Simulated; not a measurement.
# [AlH4]− (SMILES [H][Al-]([H])([H])[H]): levels of theory compared

Aim: a comparison of 6 runs (HF/6-31G, B2PLYP/3-21G, B3LYP/6-31G, BHLYP/6-31G, HSE06/3-21G, UPBE/6-31G) of [AlH4]−. 

The calculation is run with an electronic-structure code.

6 further runs of the same task are left out: 6 that didn't finish.

## Step 1: The system as given

[AlH4]− has 5 atoms, charge -1, and is taken as a singlet. SMILES: `[H][Al-]([H])([H])[H]`. The H2–Al1 distance was set to 2.441 Å, away from the relaxed value. At this shape a bond of the SMILES string is far longer than usual.

Bond lengths: Al1–H3 1.628 Å, Al1–H4 1.628 Å, Al1–H5 1.628 Å. Angles: H3–Al1–H4 109.3°, H3–Al1–H5 109.5°, H4–Al1–H5 109.6°.

## Step 2: A single-point energy at HF/6-31G (run 1)

The input, in.yaml:

```yaml
crystal:
  periodic: [false, false, false]
  atoms:
    - {symbol: Al, position_ang: [-0.008605, 0.008040, -0.813582]}
    - {symbol: H, position_ang: [0.012860, -0.019320, 1.627070]}
    - {symbol: H, position_ang: [1.522885, 0.022120, -1.366452]}
    - {symbol: H, position_ang: [-0.781065, 1.343240, -1.333712]}
    - {symbol: H, position_ang: [-0.774695, -1.317600, -1.367622]}
basis:
  gaussian:
    orbitals: 6-31G
accuracy: high
total_charge: -1
hamiltonian:
  xc: hf
```

Command:

```console
$ dft run in.yaml --threads 1 --pin off --max-ram 2610MiB --events-out events.jsonl --progress --plain --runs-dir runs
```

Output:

```text
Warning: RAYON_NUM_THREADS=1 ignored (pool sized by the plan → 1); use --threads N
Functional definition: HF
  name "HF"
  exchange = exact_x
  correlation = 0
480 factors; integrals over basis functions are off by at most 2.9e-9 eV
mean field evaluation 1: about -6642.7543 eV, gradient 8.9e0 eV
mean field evaluation 2: about -6642.7569 eV, gradient 8.9e0 eV
mean field evaluation 4: about -6643.3218 eV, gradient 3.8e-1 eV
mean field evaluation 8: about -6643.3234 eV, gradient 7.5e-5 eV
mean field -6643.32340776 eV, -244.1376322290 hartree, gradient 8.6e-9 eV, S^2 0.000000; 0 other end points of the search recorded, 0 dependent functions left out
reference -6643.32340776 eV, -244.1376322290 hartree; 9, 9 occupied and 12, 12 virtual orbitals, 480 factors
Total energy: -6643.32340776 eV, -244.1376322290 hartree
```

Run time: 0.16 s. Hardware: 1 thread of Arm Neoverse V1, shared host.

## Step 3: A single-point energy at B2PLYP/3-21G (run 2)

The input, input.yaml:

```yaml
crystal:
  periodic: [false, false, false]
  atoms:
    - {symbol: Al, position_ang: [-0.008605, 0.008040, -0.813582]}
    - {symbol: H, position_ang: [0.012860, -0.019320, 1.627070]}
    - {symbol: H, position_ang: [1.522885, 0.022120, -1.366452]}
    - {symbol: H, position_ang: [-0.781065, 1.343240, -1.333712]}
    - {symbol: H, position_ang: [-0.774695, -1.317600, -1.367622]}
basis:
  gaussian: {orbitals: 3-21G.json}
total_charge: -1
hamiltonian: {xc: {name: B2PLYP}}
correlation: {frozen_orbitals: {Al: 5, H: 0}}
accuracy: high
```

The basis set 3-21G is read from a file made from the Basis Set Exchange's data (not shown).

Command:

```console
$ dft run input.yaml --threads 1 --pin off --max-ram 2610MiB --events-out events.jsonl --progress --plain --runs-dir runs
```

Output:

```text
Warning: RAYON_NUM_THREADS=1 ignored (pool sized by the plan → 1); use --threads N
Functional definition: B2PLYP
  name "B2PLYP"
  parameter a = 0.53
  parameter c = 0.27
  exchange = (1 - a)*b88_x + a*exact_x
  correlation = (1 - c)*lyp_c + c*(mp2_os + mp2_ss)
421 factors; integrals over basis functions are off by at most 2.4e-9 eV
mean field evaluation 1: about -6618.9165 eV, gradient 8.4e0 eV
mean field evaluation 2: about -6618.9164 eV, gradient 8.4e0 eV
mean field evaluation 4: about -6619.3664 eV, gradient 3.7e-1 eV
mean field evaluation 8: about -6619.3677 eV, gradient 7.4e-4 eV
mean field -6619.36773177 eV, -243.2572773740 hartree, gradient 5.3e-8 eV, S^2 0.000000; 0 other end points of the search recorded, 0 dependent functions left out
5 core orbitals not correlated: weight in the atoms' cores, before any rotation towards them, 1.000 or more for the frozen orbitals, at most 0.000 for the correlated occupied ones
reference -6619.36775607 eV, -243.2572782670 hartree; 4, 4 occupied and 12, 12 virtual orbitals, 421 factors
second order -2.06314105 eV of doubles, -0.00000000 eV of singles
Total energy: -6619.92480415 eV, -243.2777494065 hartree
```

It took 1.2 s on 1 thread of Arm Neoverse V1, shared host; peak memory 0.094 GiB.

Run 3 isn't shown in full; the table further down has it.

## Step 4: A single-point energy at BHLYP/6-31G (run 4)

in.yaml, as its differences from that of step 2:

```diff
@@ -11,5 +11,5 @@
     orbitals: 6-31G
-accuracy: high
 total_charge: -1
 hamiltonian:
-  xc: hf
+  xc: {name: BHLYP}
+accuracy: high
```

Command:

```console
$ dft run in.yaml --threads 1 --pin off --max-ram 2610MiB --events-out events.jsonl --progress --plain --runs-dir runs
```

Output:

```text
Warning: RAYON_NUM_THREADS=1 ignored (pool sized by the plan → 1); use --threads N
Functional definition: BHLYP
  name "BHLYP"
  parameter a = 0.5
  exchange = (1 - a)*b88_x + a*exact_x
  correlation = lyp_c
480 factors; integrals over basis functions are off by at most 2.9e-9 eV
mean field evaluation 1: about -6659.3727 eV, gradient 8.3e0 eV
mean field evaluation 2: about -6659.7394 eV, gradient 3.6e0 eV
mean field evaluation 4: about -6659.8231 eV, gradient 3.7e-1 eV
mean field evaluation 8: about -6659.8258 eV, gradient 3.6e-3 eV
mean field evaluation 16: about -6659.8258 eV, gradient 3.5e-9 eV
mean field -6659.82579975 eV, -244.7440839486 hartree, gradient 3.2e-9 eV, S^2 0.000000; 0 other end points of the search recorded, 0 dependent functions left out
reference -6659.82582635 eV, -244.7440849261 hartree; 9, 9 occupied and 12, 12 virtual orbitals, 480 factors
Total energy: -6659.82582635 eV, -244.7440849261 hartree
```

Run time: 1.1 s. Hardware: 1 thread of Arm Neoverse V1, shared host.

Run 5 isn't shown in full; the table further down has it.

## Step 5: A single-point energy at UPBE/6-31G (run 6)

in.yaml, as its differences from that of step 4:

```diff
@@ -11,5 +11,8 @@
     orbitals: 6-31G
+hamiltonian:
+  xc: pbe
 total_charge: -1
-hamiltonian:
-  xc: {name: BHLYP}
 accuracy: high
+magnetization:
+  spin_polarized: true
+  initial_magnetization: 0
```

Command:

```console
$ dft run in.yaml --threads 1 --pin off --max-ram 2610MiB --events-out events.jsonl --progress --plain --runs-dir runs
```

Output:

```text
Warning: RAYON_NUM_THREADS=1 ignored (pool sized by the plan → 1); use --threads N
Functional definition: PBE
  name "PBE"
  parameter kappa = 0.804
  parameter beta = 0.06672455060314922
  exchange = pbe_x(kappa = kappa, mu = beta*pi^2/3)
  correlation = pbe_c(beta = beta)
480 factors; integrals over basis functions are off by at most 2.9e-9 eV
mean field evaluation 1: about -6655.0656 eV, gradient 9.5e0 eV
mean field evaluation 2: about -6653.7877 eV, gradient 1.3e1 eV
mean field evaluation 4: about -6656.0471 eV, gradient 4.5e-1 eV
mean field evaluation 8: about -6656.0459 eV, gradient 7.9e-4 eV
mean field evaluation 16: about -6656.0459 eV, gradient 6.8e-9 eV
mean field -6656.04588972 eV, -244.6051748172 hartree, gradient 6.8e-9 eV, S^2 0.000000; 0 other end points of the search recorded, 0 dependent functions left out
reference -6656.04589374 eV, -244.6051749651 hartree; 9, 9 occupied and 12, 12 virtual orbitals, 480 factors
Total energy: -6656.04589374 eV, -244.6051749651 hartree
```

It took 1.7 s on 1 thread of Arm Neoverse V1, shared host; peak memory 0.12 GiB.

## Step 6: Overview of the runs

| run | level | frozen core orbitals | energy (Eh) | wall time |
| --- | --- | --- | --- | --- |
| 1 | HF/6-31G | – | -244.137632 | 0.16 s |
| 2 | B2PLYP/3-21G | 5 | -243.277749 | 1.2 s |
| 3 | B3LYP/6-31G | – | -244.787590 | 1.1 s |
| 4 | BHLYP/6-31G | – | -244.744085 | 1.1 s |
| 5 | HSE06/3-21G | – | -243.298830 | 1.1 s |
| 6 | UPBE/6-31G | – | -244.605175 | 1.7 s |

## Step 7: What came out

| quantity | value |
| --- | --- |
| run 6: total energy | -244.60517 Eh |

In words: Totals of different functionals can't be ranked against each other. All runs together took 6.3 s, the longest 1.7 s.
